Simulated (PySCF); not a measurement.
C₅H₉N.
SMILES: `C#CCNCC`

Torsions of this conformer, `[CH:1]#[C:2][CH2:3][NH:4][CH2:5][CH3:6]`: C2–C3–N4–C5 -176°, C3–N4–C5–C6 179°.

The closed-shell ground state was solved at several levels (PySCF, density fitting, gas phase, non-relativistic). The structure is a single PBE0-D3(BJ)/def2-SVP conformer in the gas phase; no vibrational or solvent corrections.

```csv
level,basis functions,HOMO (eV),LUMO (eV),gap (eV),dipole (D)
CAM-B3LYP/pcSseg-1,147,-8.00,1.97,9.97,1.22
B3LYP/pcSseg-1,147,-6.36,0.65,7.01,1.18
mPW1PW91/pcSseg-1,147,-6.63,0.90,7.53,1.23
PBE0/STO-3G,39,-3.83,4.93,8.76,1.28
PBE0/pcSseg-1,147,-6.59,0.90,7.49,1.23
KT2/pcSseg-1,147,-5.31,-0.17,5.14,1.14
BP86/pcSseg-1,147,-5.25,-0.20,5.05,1.18
B97-2/pcSseg-1,147,-6.34,0.87,7.21,1.21
PBE0/def2-SVP,129,-6.46,1.09,7.55,1.13
wB97X-D/pcSseg-1,147,-8.51,2.72,11.23,1.25
```

Estimate the row for PBE0/6-31G, a basis of 72 functions; the other rows only guide the guess.

HOMO -6.14 eV, LUMO 1.46 eV, gap 7.60 eV, dipole 1.34 D.

Over all these levels, which gives the widest orbital gap and which the narrowest?

wB97X-D/pcSseg-1 (range-separated hybrid) has the widest, 11.23 eV, and BP86/pcSseg-1 (GGA) the narrowest, 5.05 eV. The two share the basis. From the narrowest to the widest the HOMO moves by -3.26 eV and the LUMO by +2.92 eV.

How much does the basis alone move the frontier levels among the 4 PBE0 rows (the withheld one included)?

The HOMO by 2.76 eV and the LUMO by 4.03 eV. By rising basis size (HOMO, LUMO in eV): STO-3G -3.83, 4.93; 6-31G -6.14, 1.46; def2-SVP -6.46, 1.09; pcSseg-1 -6.59, 0.90.

In the pcSseg-1 basis, how does the gap go with the fixed share of exact exchange?

BP86 (0 %) 5.05 eV; KT2 (0 %) 5.14 eV; B3LYP (20 %) 7.01 eV; B97-2 (21 %) 7.21 eV; PBE0 (25 %) 7.49 eV; mPW1PW91 (25 %) 7.53 eV. Each rise in the share widens the gap here.

How far do the dipole and the HOMO energy spread over the levels?

The dipole runs from 1.13 to 1.34 D (mean 1.22 D) and the HOMO from -8.51 to -3.83 eV.

Run times: 11 timed runs behind this (inputs of 15 atoms) needed 3.2 to 36 s of wall time each (median 12 s), on one thread (processor not recorded). Of these: PBE0/STO-3G NMR shielding, 3.2 s; PBE0/def2-SVP NMR shielding, 11 s; PBE0/pcSseg-1 NMR shielding, 12 s; KT2/pcSseg-1 NMR shielding, 21 s; CAM-B3LYP/pcSseg-1 NMR shielding, 27 s; BP86/pcSseg-1 NMR shielding, 36 s. The times give a sense of scale, and aren't a controlled comparison.
